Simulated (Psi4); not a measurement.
# PH3S (SMILES [PH3]=S) at PBE/cc-pVTZ-F12 (density fitting, sweep point 2)

Aim: the vertical ionisation energy of PH3S at PBE/cc-pVTZ-F12 (density fitting, sweep point 2), from 2 runs. 

Program for the calculation: Psi4 1.11.

## 1. Starting point

The species is PH3S (5 atoms), meant as a singlet with charge 0. SMILES: `[PH3]=S`. The shape is that of a GFN2-xTB optimisation.

Bond lengths: P1–S2 1.914 Å, P1–H3 1.394 Å, P1–H4 1.394 Å, P1–H5 1.394 Å. Angles: S2–P1–H3 118.2°, S2–P1–H4 118.2°, S2–P1–H5 118.2°, H3–P1–H4 99.6°, H3–P1–H5 99.4°, H4–P1–H5 99.4°.

## 2. The energy at PBE/cc-pVTZ-F12 (density fitting, sweep point 2)

Contents of job.inp:

```
memory 1600 MB

molecule system {
  0 1
  P      0.01496663    -0.01247219     0.01447530
  S      2.38424855    -1.77849684     2.09997705
  H     -2.20500803     0.87292119     1.12351777
  H     -1.00622247    -1.27855090    -2.05827080
  H      0.81203421     2.19657985    -1.17969933
  units bohr
  symmetry c1
}

set basis cc-pVTZ-F12
set reference rks
set puream true
set scf_type df
set dft_radial_points 99
set dft_spherical_points 590

e_tot = energy('pbe')
```

Started as:

```bash
$ psi4 -n 1 job.inp job.out
```

job.out:

```text
Psi4 1.11 release

   => Loading Basis Set <=

    Name: CC-PVTZ-F12
    Role: ORBITAL
    Keyword: BASIS

         ---------------------------------------------------------
                                   SCF
                              RKS Reference
                        1 Threads,   1525 MiB Core
         ---------------------------------------------------------

  ==> Geometry <==

    Molecular point group: c1
    Full point group: C1

    Geometry (in Bohr), charge = 0, multiplicity = 1:

       Center              X                  Y                   Z               Mass
    ------------   -----------------  -----------------  -----------------  -----------------
         P           -1.110935233210     0.827972787648    -0.977773579115    30.973761998420
         S            1.258346686790    -0.938051862352     1.107728170885    31.972071174400
         H           -3.330909893210     1.713366167648     0.131268890885     1.007825032230
         H           -2.132124333210    -0.438105922352    -3.050519679115     1.007825032230
         H           -0.313867653210     3.037024827648    -2.171948209115     1.007825032230

  Running in c1 symmetry.

  Rotational constants: A =      3.69450  B =      0.24941  C =      0.24939 [cm^-1]
  Rotational constants: A = 110758.43763  B =   7477.19210  C =   7476.50504 [MHz]
  Nuclear repulsion =   93.089271445823286

  Charge       = 0
  Multiplicity = 1
  Electrons    = 34
  Nalpha       = 17
  Nbeta        = 17

  ==> Algorithm <==

  SCF Algorithm Type is DF.
  DIIS enabled.
  MOM disabled.
  Fractional occupation disabled.
  Guess Type is SAD.
  Energy threshold   = 1.00e-06
  Density threshold  = 1.00e-06
  Integral threshold = 1.00e-12

  ==> Primary Basis <==

  Basis Set: CC-PVTZ-F12
    Blend: CC-PVTZ-F12
    Number of shells: 64
    Number of basis functions: 178
    Number of Cartesian functions: 201
    Spherical Harmonics?: true
    Max angular momentum: 3

  ==> DFT Potential <==

   => LibXC <=

    Version 7.1.2

   => Composite Functional: PBE <=

    PBE GGA Exchange-Correlation Functional

    Deriv               =              1
    GGA                 =           TRUE
    Meta                =          FALSE

    Exchange Hybrid     =          FALSE
    MP2 Hybrid          =          FALSE

   => Exchange Functionals <=

    1.0000     XC_GGA_X_PBE

   => Correlation Functionals <=

    1.0000     XC_GGA_C_PBE

   => LibXC Density Thresholds  <==

    XC_GGA_C_PBE:  1.00E-12
    XC_GGA_X_PBE:  1.00E-15

   => Molecular Quadrature <=

    Radial Scheme          =       TREUTLER
    Pruning Scheme         =           NONE
    Nuclear Scheme         =       TREUTLER

    Blocking Scheme        =         OCTREE
    BS radius alpha        =              1
    Pruning alpha          =              1
    Radial Points          =             99
    Spherical Points       =            590
    Total Points           =         282476
    Total Blocks           =           2114
    Max Points             =            256
    Max Functions          =            177
    Weights Tolerance      =       1.00E-15

   => Loading Basis Set <=

    Name: (CC-PVTZ-F12 AUX)
    Role: JKFIT
    Keyword: DF_BASIS_SCF

  ==> Integral Setup <==

  DFHelper Memory: AOs need 0.114 GiB; user supplied 0.114 GiB.
  SCF_SUBTYPE=INCORE selected. In-core MEM_DF algorithm will be used.
  Using in-core AOs.

  ==> MemDFJK: Density-Fitted J/K Matrices <==

    J tasked:                   Yes
    K tasked:                    No
    wK tasked:                   No
    Memory [MiB]:               116
    Algorithm:                 Core
    Schwarz Cutoff:           1E-12
    Mask sparsity (%):       1.2751
    Fitting Condition:        1E-10

   => Auxiliary Basis Set <=

  Basis Set: (CC-PVTZ-F12 AUX)
    Blend: CC-PVQZ-JKFIT
    Number of shells: 119
    Number of basis functions: 449
    Number of Cartesian functions: 580
    Spherical Harmonics?: true
    Max angular momentum: 5

  Cached 50.0% of DFT collocation blocks in 0.593 [GiB].

  Minimum eigenvalue in the overlap matrix is 1.9005700070E-04.
  Reciprocal condition number of the overlap matrix is 2.2405316772E-05.
    Using symmetric orthogonalization.

  ==> Pre-Iterations <==

  SCF Guess: Superposition of Atomic Densities via on-the-fly atomic UHF (no occupation information).

   -------------------------
    Irrep   Nso     Nmo
   -------------------------
     A        178     178
   -------------------------
    Total     178     178
   -------------------------

  ==> Iterations <==

                           Total Energy        Delta E     RMS |[F,P]|

   @DF-RKS iter SAD:  -740.98642599677100   -7.40986e+02   0.00000e+00
   @DF-RKS iter   1:  -740.91779902902988    6.86270e-02   3.67694e-03 ADIIS/DIIS
   @DF-RKS iter   2:  -740.81624238553309    1.01557e-01   3.98441e-03 ADIIS/DIIS
   @DF-RKS iter   3:  -741.04327219686093   -2.27030e-01   7.72699e-04 ADIIS/DIIS
   @DF-RKS iter   4:  -741.05360267288108   -1.03305e-02   3.71998e-04 ADIIS/DIIS
   @DF-RKS iter   5:  -741.05605489818197   -2.45223e-03   1.34111e-04 ADIIS/DIIS
   @DF-RKS iter   6:  -741.05635343151948   -2.98533e-04   1.55864e-05 DIIS
   @DF-RKS iter   7:  -741.05635784466381   -4.41314e-06   1.91752e-06 DIIS
   @DF-RKS iter   8:  -741.05635789720520   -5.25414e-08   8.89401e-07 DIIS
  Energy and wave function converged.

  ==> Post-Iterations <==

   Electrons on quadrature grid:
      Ntotal   =   33.9999999789 ; deviation = -2.113e-08

    Orbital Energies [Eh]
    ---------------------

    Doubly Occupied:

       1A    -88.009194     2A    -76.363185     3A     -7.642180
       4A     -6.370963     5A     -5.664681     6A     -5.656615
       7A     -5.656614     8A     -4.586611     9A     -4.586608
      10A     -4.585345    11A     -0.700299    12A     -0.565395
      13A     -0.401502    14A     -0.401260    15A     -0.343197
      16A     -0.217734    17A     -0.217710

    Virtual:

      18A     -0.047022    19A     -0.025940    20A     -0.015853
      21A     -0.015633    22A      0.016956    23A      0.016981
      24A      0.036167    25A      0.039809    26A      0.062492
      27A      0.062501    28A      0.097478    29A      0.112935
      30A      0.113061    31A      0.132909    32A      0.185054
      33A      0.193060    34A      0.193128    35A      0.220206
      36A      0.220226    37A      0.247000    38A      0.264813
      39A      0.264892    40A      0.301119    41A      0.301151
      42A      0.303779    43A      0.329162    44A      0.383091
      45A      0.397018    46A      0.397121    47A      0.433497
      48A      0.469396    49A      0.469464    50A      0.510548
      51A      0.534385    52A      0.534526    53A      0.558164
      54A      0.558218    55A      0.572300    56A      0.685669
      57A      0.688252    58A      0.688585    59A      0.717763
      60A      0.784042    61A      0.799560    62A      0.867687
      63A      0.867825    64A      0.874603    65A      0.876913
      66A      0.877228    67A      0.950754    68A      0.950890
      69A      0.971517    70A      1.013767    71A      1.026922
      72A      1.026989    73A      1.063980    74A      1.064085
      75A      1.079558    76A      1.108444    77A      1.124927
      78A      1.125042    79A      1.185521    80A      1.185697
      81A      1.275957    82A      1.276060    83A      1.281277
      84A      1.342587    85A      1.342997    86A      1.357870
      87A      1.406089    88A      1.425358    89A      1.425852
      90A      1.505509    91A      1.505792    92A      1.579343
      93A      1.598986    94A      1.599290    95A      1.663695
      96A      1.729762    97A      1.749596    98A      1.749694
      99A      1.774026   100A      1.774244   101A      1.798840
     102A      1.823012   103A      1.912873   104A      1.913665
     105A      1.974047   106A      1.985505   107A      1.986300
     108A      2.067985   109A      2.084447   110A      2.085141
     111A      2.124543   112A      2.325462   113A      2.344099
     114A      2.344133   115A      2.416000   116A      2.477550
     117A      2.562207   118A      2.562285   119A      2.601132
     120A      2.601336   121A      2.610213   122A      2.691833
     123A      2.700485   124A      2.763135   125A      2.763237
     126A      2.797508   127A      2.916315   128A      2.973929
     129A      2.973976   130A      2.980460   131A      2.981012
     132A      3.421998   133A      3.434244   134A      3.435862
     135A      3.644081   136A      3.753165   137A      3.753988
     138A      4.011952   139A      4.012080   140A      4.200891
     141A      4.200982   142A      4.598872   143A      4.898810
     144A      4.931907   145A      4.990656   146A      4.990973
     147A      5.028666   148A      5.028844   149A      5.099886
     150A      5.100574   151A      5.235906   152A      5.260391
     153A      5.261888   154A      5.619100   155A      5.619609
     156A      5.710032   157A      6.014934   158A      7.318307
     159A      7.667493   160A      7.668554   161A     12.678972
     162A     12.679782   163A     12.869744   164A     12.871444
     165A     12.872244   166A     13.891149   167A     17.722502
     168A     18.212732   169A     18.212777   170A     18.299243
     171A     18.299354   172A     18.653102   173A     20.892210
     174A     20.893082   175A     20.908426   176A     24.388789
     177A     24.388943   178A     24.688511

    Final Occupation by Irrep:
              A
    DOCC [    17 ]
    NA   [    17 ]
    NB   [    17 ]

  @DF-RKS Final Energy:  -741.05635789720520

   => Energetics <=

    Nuclear Repulsion Energy =             93.0892714458232859
    One-Electron Energy =               -1209.1362163776143461
    Two-Electron Energy =                 424.7432605501649050
    DFT Exchange-Correlation Energy =     -49.7526735155789268
    Empirical Dispersion Energy =           0.0000000000000000
    VV10 Nonlocal Energy =                  0.0000000000000000
    Total Energy =                       -741.0563578972052028

Computation Completed

Properties will be evaluated at   0.000000,   0.000000,   0.000000 [a0]

Properties computed using the SCF density matrix

 Multipole Moments:

 ------------------------------------------------------------------------------------
     Multipole            Electronic (a.u.)      Nuclear  (a.u.)        Total (a.u.)
 ------------------------------------------------------------------------------------

 L = 1.  Multiply by 2.5417464519 to convert [e a0] to [Debye]
 Dipole X            :          1.4496696           -2.3073834           -0.8577138
 Dipole Y            :         -1.0840002            1.7230471            0.6390469
 Dipole Z            :          1.2793754           -2.0341519           -0.7547766
 Magnitude           :                                                    1.3090995

 ------------------------------------------------------------------------------------

	total time  =         17 seconds =       0.28 minutes

    Psi4 run time: 0:00:17.08
```

Wall time 18 s (1 thread of Intel Xeon Platinum 8488C (Sapphire Rapids), shared host); peak memory 1 GiB.

(Part 1 of 2 ends here.)
